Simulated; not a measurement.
**Molecular dynamics of C₃H₂O**

Input:

```yaml
crystal:
  periodic: [false, false, false]
  atoms:
    - { symbol: C, position_ang: [-0.637847, 0.044528, -0.109274] }
    - { symbol: C, position_ang: [0.244024, -0.886605, 0.106781] }
    - { symbol: C, position_ang: [0.867506, -1.970832, 0.112103] }
    - { symbol: O, position_ang: [1.425927, -3.014527, 0.195163] }
    - { symbol: H, position_ang: [-1.315282, 0.025866, -0.965271] }
    - { symbol: H, position_ang: [-0.675676, 0.922151, 0.602468] }
basis:
  gaussian: { orbitals: def2-SVP }
hamiltonian:
  xc: pbe
  dispersion: d4
md:
  timestep: 0.25
  n_steps: 150
  ensemble: nvt_nose_hoover
  temperature: 500.0
  initial_velocities: maxwell_boltzmann
  seed: 101234
  nose_hoover: { tau: 3.0, chain_length: 1 }
```

Command:

```bash
$ dft run input.yaml --threads 1 --pin off --max-ram 2048MiB --backend cpu --events-out ev --progress --plain --runs-dir out
```

It goes on from the last frame of an earlier run, with new velocities.

Output, in part (one step line in 3, the closing report, with atoms numbered from 0):

```
md step     0: t =     0.00 fs  T =   500.0 K  F+E_penalty+E_count = -5178.21605727 eV  E_kin = 0.258520 eV  conserved = -5177.95753727 eV  (27 SCF iters)
md step     3: t =     0.75 fs  T =   488.5 K  F+E_penalty+E_count = -5178.21006153 eV  E_kin = 0.252577 eV  conserved = -5177.95749147 eV  (32 SCF iters)
md step     6: t =     1.50 fs  T =   441.6 K  F+E_penalty+E_count = -5178.18482406 eV  E_kin = 0.228336 eV  conserved = -5177.95737165 eV  (32 SCF iters)
md step     9: t =     2.25 fs  T =   391.7 K  F+E_penalty+E_count = -5178.15498946 eV  E_kin = 0.202502 eV  conserved = -5177.95726942 eV  (31 SCF iters)
md step    12: t =     3.00 fs  T =   367.7 K  F+E_penalty+E_count = -5178.13383871 eV  E_kin = 0.190116 eV  conserved = -5177.95721419 eV  (32 SCF iters)
md step    15: t =     3.75 fs  T =   386.6 K  F+E_penalty+E_count = -5178.12868041 eV  E_kin = 0.199866 eV  conserved = -5177.95720266 eV  (33 SCF iters)
md step    18: t =     4.50 fs  T =   453.4 K  F+E_penalty+E_count = -5178.14076881 eV  E_kin = 0.234442 eV  conserved = -5177.95723537 eV  (33 SCF iters)
md step    21: t =     5.25 fs  T =   557.2 K  F+E_penalty+E_count = -5178.16454867 eV  E_kin = 0.288099 eV  conserved = -5177.95732615 eV  (32 SCF iters)
md step    24: t =     6.00 fs  T =   658.4 K  F+E_penalty+E_count = -5178.18530816 eV  E_kin = 0.340425 eV  conserved = -5177.95746547 eV  (32 SCF iters)
md step    27: t =     6.75 fs  T =   693.9 K  F+E_penalty+E_count = -5178.18165539 eV  E_kin = 0.358782 eV  conserved = -5177.95755148 eV  (32 SCF iters)
md step    30: t =     7.50 fs  T =   629.7 K  F+E_penalty+E_count = -5178.14249477 eV  E_kin = 0.325592 eV  conserved = -5177.95741354 eV  (32 SCF iters)
md step    33: t =     8.25 fs  T =   519.6 K  F+E_penalty+E_count = -5178.08955107 eV  E_kin = 0.268659 eV  conserved = -5177.95708105 eV  (28 SCF iters)
md step    36: t =     9.00 fs  T =   467.3 K  F+E_penalty+E_count = -5178.06766050 eV  E_kin = 0.241598 eV  conserved = -5177.95693400 eV  (33 SCF iters)
md step    39: t =     9.75 fs  T =   512.6 K  F+E_penalty+E_count = -5178.09515314 eV  E_kin = 0.265036 eV  conserved = -5177.95718823 eV  (32 SCF iters)
md step    42: t =    10.50 fs  T =   586.6 K  F+E_penalty+E_count = -5178.13922516 eV  E_kin = 0.303296 eV  conserved = -5177.95752718 eV  (33 SCF iters)
md step    45: t =    11.25 fs  T =   592.3 K  F+E_penalty+E_count = -5178.15434050 eV  E_kin = 0.306240 eV  conserved = -5177.95762083 eV  (33 SCF iters)
md step    48: t =    12.00 fs  T =   505.2 K  F+E_penalty+E_count = -5178.12633243 eV  E_kin = 0.261194 eV  conserved = -5177.95749472 eV  (33 SCF iters)
md step    51: t =    12.75 fs  T =   374.4 K  F+E_penalty+E_count = -5178.07238460 eV  E_kin = 0.193591 eV  conserved = -5177.95731221 eV  (33 SCF iters)
md step    54: t =    13.50 fs  T =   259.7 K  F+E_penalty+E_count = -5178.01793298 eV  E_kin = 0.134275 eV  conserved = -5177.95717040 eV  (33 SCF iters)
md step    57: t =    14.25 fs  T =   196.5 K  F+E_penalty+E_count = -5177.98198681 eV  E_kin = 0.101622 eV  conserved = -5177.95709532 eV  (33 SCF iters)
md step    60: t =    15.00 fs  T =   202.0 K  F+E_penalty+E_count = -5177.97438914 eV  E_kin = 0.104451 eV  conserved = -5177.95709123 eV  (33 SCF iters)
md step    63: t =    15.75 fs  T =   286.8 K  F+E_penalty+E_count = -5177.99629759 eV  E_kin = 0.148270 eV  conserved = -5177.95716698 eV  (33 SCF iters)
md step    66: t =    16.50 fs  T =   450.1 K  F+E_penalty+E_count = -5178.03784087 eV  E_kin = 0.232726 eV  conserved = -5177.95733215 eV  (33 SCF iters)
md step    69: t =    17.25 fs  T =   649.4 K  F+E_penalty+E_count = -5178.07296324 eV  E_kin = 0.335761 eV  conserved = -5177.95754568 eV  (33 SCF iters)
md step    72: t =    18.00 fs  T =   776.1 K  F+E_penalty+E_count = -5178.06247146 eV  E_kin = 0.401277 eV  conserved = -5177.95760847 eV  (33 SCF iters)
md step    75: t =    18.75 fs  T =   737.5 K  F+E_penalty+E_count = -5177.98663266 eV  E_kin = 0.381308 eV  conserved = -5177.95721163 eV  (33 SCF iters)
md step    78: t =    19.50 fs  T =   612.4 K  F+E_penalty+E_count = -5177.89253551 eV  E_kin = 0.316618 eV  conserved = -5177.95653432 eV  (33 SCF iters)
md step    81: t =    20.25 fs  T =   591.0 K  F+E_penalty+E_count = -5177.86584032 eV  E_kin = 0.305594 eV  conserved = -5177.95643577 eV  (32 SCF iters)
md step    84: t =    21.00 fs  T =   712.0 K  F+E_penalty+E_count = -5177.92086941 eV  E_kin = 0.368139 eV  conserved = -5177.95702207 eV  (33 SCF iters)
md step    87: t =    21.75 fs  T =   810.1 K  F+E_penalty+E_count = -5177.98328835 eV  E_kin = 0.418838 eV  conserved = -5177.95743046 eV  (33 SCF iters)
md step    90: t =    22.50 fs  T =   752.6 K  F+E_penalty+E_count = -5177.99502515 eV  E_kin = 0.389144 eV  conserved = -5177.95736100 eV  (33 SCF iters)
md step    93: t =    23.25 fs  T =   587.1 K  F+E_penalty+E_count = -5177.96540400 eV  E_kin = 0.303571 eV  conserved = -5177.95712751 eV  (33 SCF iters)
md step    96: t =    24.00 fs  T =   429.3 K  F+E_penalty+E_count = -5177.93162559 eV  E_kin = 0.221947 eV  conserved = -5177.95695923 eV  (33 SCF iters)
md step    99: t =    24.75 fs  T =   343.5 K  F+E_penalty+E_count = -5177.92037222 eV  E_kin = 0.177605 eV  conserved = -5177.95689434 eV  (33 SCF iters)
md step   102: t =    25.50 fs  T =   340.0 K  F+E_penalty+E_count = -5177.94133469 eV  E_kin = 0.175819 eV  conserved = -5177.95690895 eV  (27 SCF iters)
md step   105: t =    26.25 fs  T =   405.1 K  F+E_penalty+E_count = -5177.99253257 eV  E_kin = 0.209436 eV  conserved = -5177.95699006 eV  (33 SCF iters)
md step   108: t =    27.00 fs  T =   509.9 K  F+E_penalty+E_count = -5178.06326058 eV  E_kin = 0.263652 eV  conserved = -5177.95714221 eV  (33 SCF iters)
md step   111: t =    27.75 fs  T =   605.7 K  F+E_penalty+E_count = -5178.13393706 eV  E_kin = 0.313192 eV  conserved = -5177.95735183 eV  (33 SCF iters)
md step   114: t =    28.50 fs  T =   633.5 K  F+E_penalty+E_count = -5178.17990585 eV  E_kin = 0.327561 eV  conserved = -5177.95752378 eV  (33 SCF iters)
md step   117: t =    29.25 fs  T =   569.6 K  F+E_penalty+E_count = -5178.18701982 eV  E_kin = 0.294516 eV  conserved = -5177.95749416 eV  (33 SCF iters)
md step   120: t =    30.00 fs  T =   464.3 K  F+E_penalty+E_count = -5178.17092259 eV  E_kin = 0.240071 eV  conserved = -5177.95724131 eV  (33 SCF iters)
md step   123: t =    30.75 fs  T =   406.4 K  F+E_penalty+E_count = -5178.17115440 eV  E_kin = 0.210117 eV  conserved = -5177.95705097 eV  (33 SCF iters)
md step   126: t =    31.50 fs  T =   437.7 K  F+E_penalty+E_count = -5178.21225669 eV  E_kin = 0.226296 eV  conserved = -5177.95718474 eV  (33 SCF iters)
md step   129: t =    32.25 fs  T =   513.7 K  F+E_penalty+E_count = -5178.27667395 eV  E_kin = 0.265620 eV  conserved = -5177.95749493 eV  (33 SCF iters)
md step   132: t =    33.00 fs  T =   552.5 K  F+E_penalty+E_count = -5178.32572251 eV  E_kin = 0.285663 eV  conserved = -5177.95768064 eV  (33 SCF iters)
md step   135: t =    33.75 fs  T =   513.7 K  F+E_penalty+E_count = -5178.33760701 eV  E_kin = 0.265603 eV  conserved = -5177.95766536 eV  (33 SCF iters)
md step   138: t =    34.50 fs  T =   421.2 K  F+E_penalty+E_count = -5178.31812411 eV  E_kin = 0.217800 eV  conserved = -5177.95754836 eV  (33 SCF iters)
md step   141: t =    35.25 fs  T =   323.9 K  F+E_penalty+E_count = -5178.28648468 eV  E_kin = 0.167488 eV  conserved = -5177.95742874 eV  (33 SCF iters)
md step   144: t =    36.00 fs  T =   257.9 K  F+E_penalty+E_count = -5178.26044630 eV  E_kin = 0.133356 eV  conserved = -5177.95735352 eV  (33 SCF iters)
md step   147: t =    36.75 fs  T =   239.5 K  F+E_penalty+E_count = -5178.25027111 eV  E_kin = 0.123852 eV  conserved = -5177.95733780 eV  (33 SCF iters)
md step   150: t =    37.50 fs  T =   271.9 K  F+E_penalty+E_count = -5178.25789538 eV  E_kin = 0.140585 eV  conserved = -5177.95738464 eV  (28 SCF iters)
Total energy: -5178.25791687 eV, -190.2974684955 hartree
Atom 0 at    -0.591094     0.114086    -0.087306 Å, force    -2.449867     1.424226    -1.808375 eV/Å
Atom 1 at     0.134639    -0.947078     0.069711 Å, force     1.286228    -1.437775     0.446883 eV/Å
Atom 2 at     0.837757    -2.027415     0.131617 Å, force    -0.892115     1.274875    -0.081718 eV/Å
Atom 3 at     1.491099    -2.994368     0.197054 Å, force     0.977975    -1.466156     0.113541 eV/Å
Atom 4 at    -1.416276     0.132247    -0.914590 Å, force     0.939150     0.097236     1.067315 eV/Å
Atom 5 at    -0.508327     1.061783     0.469194 Å, force     0.138629     0.107595     0.262355 eV/Å
Dipole moment:    -0.255104     0.369192    -0.050084 e Å
```

All steps were run. The conserved energy stayed within 0.2 meV per atom of its start (net change 0.025 meV per atom), so the integration is sound. A run of 0.037 ps of so small a system gives no equilibrium averages.

The same pairs are bonded in the first frame and the last. Pairs count as bonded within 1.25 times the sum of covalent radii (0.12 Å more for H–H).

Last frame:

```xyz
6
Properties=species:S:1:pos:R:3
C -0.591 0.114 -0.087
C 0.135 -0.947 0.070
C 0.838 -2.027 0.132
O 1.491 -2.994 0.197
H -1.416 0.132 -0.915
H -0.508 1.062 0.469
```

The run took 2.4 min on 1 CPU thread of a shared host.
